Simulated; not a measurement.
in.yaml

```yaml
crystal:
  periodic: [false, false, false]
  atoms:
    - {symbol: N, position_ang: [0.000000, -0.129220, 0.530635]}
    - {symbol: N, position_ang: [0.000000, 0.078417, -0.615382]}
    - {symbol: H, position_ang: [0.000000, 0.705987, 1.177680]}
basis:
  gaussian: {orbitals: cc-pVDZ}
total_charge: 1
magnetization: {spin_polarized: false}
hamiltonian: {xc: {name: B3LYP}}
correlation: {method: ccsdt_q, electrons: valence, diis_vectors: 1}
scf: {omitted_lower_state_checks: [cluster_reference]}
```

```sh
$ dft run in.yaml --threads 1 --pin off --events-out ev --progress --plain --max-ram 2393MiB
```

Output:

```
these checks for a lower state are left out or cut short: cluster_reference
599 factors; integrals over basis functions are off by at most 1.4e-7 eV
mean field evaluation 1: about -2981.8253 eV, gradient 3.8e1 eV
mean field evaluation 2: about -2981.8193 eV, gradient 3.8e1 eV
mean field evaluation 4: about -2983.0127 eV, gradient 3.1e1 eV
mean field evaluation 8: about -2984.9212 eV, gradient 4.1e-2 eV
a density is far from that of the atoms, so the factors are made again for it
625 factors; integrals over basis functions are off by at most 1.4e-7 eV
mean field evaluation 16: about -2984.9250 eV, gradient 5.2e-2 eV
mean field evaluation 32: about -2984.9212 eV, gradient 7.3e-6 eV
mean field -2984.92123683 eV, -109.6938322014 hartree, gradient 7.3e-6 eV, S^2 0.000000; 1 other end points of the search recorded, 0 dependent functions left out
2 core orbitals not correlated: weight in the atoms' cores, before any rotation towards them, 1.000 or more for the frozen orbitals, at most 0.000 for the correlated occupied ones
reference -2968.29480539 eV, -109.0828221154 hartree; 5, 5 occupied and 26, 26 virtual orbitals, 625 factors
second order -9.57551861 eV of doubles, -0.26212307 eV of singles
cycle   1  -8.68225142 eV  change     1.1e0 eV  update   1.4e-1
cycle   2  -9.42958713 eV  change   -7.5e-1 eV  update   9.2e-2
cycle   3  -9.69643021 eV  change   -2.7e-1 eV  update   2.4e-2
cycle   4  -9.75704477 eV  change   -6.1e-2 eV  update   1.3e-2
...
cycle  22  -9.82069992 eV  change   -4.0e-5 eV  update   1.0e-5
cycle  23  -9.82069558 eV  change    4.3e-6 eV  update   8.0e-6
cycle  24  -9.82071046 eV  change   -1.5e-5 eV  update   5.2e-6
cycle  25  -9.82070769 eV  change    2.8e-6 eV  update   3.6e-6
cycle  26  -9.82071610 eV  change   -8.4e-6 eV  update   2.1e-6
cycle  27  -9.82071538 eV  change    7.2e-7 eV  update   1.6e-6
cycle  28  -9.82071809 eV  change   -2.7e-6 eV  update   1.0e-6
cycle  29  -9.82071763 eV  change    4.7e-7 eV  update   6.8e-7
cycle  30  -9.82071913 eV  change   -1.5e-6 eV  update   3.8e-7
cycle  31  -9.82071896 eV  change    1.8e-7 eV  update   2.7e-7
perturbative correction -0.07217390 eV, -0.0026523419 hartree
Total energy: -2978.18769824 eV, -109.4463792222 hartree
Checks for a lower state left out: cluster_reference
```

Ran on 1 thread of Arm Neoverse V1, shared host: 4.7 s wall, 0.17 GiB peak host memory.
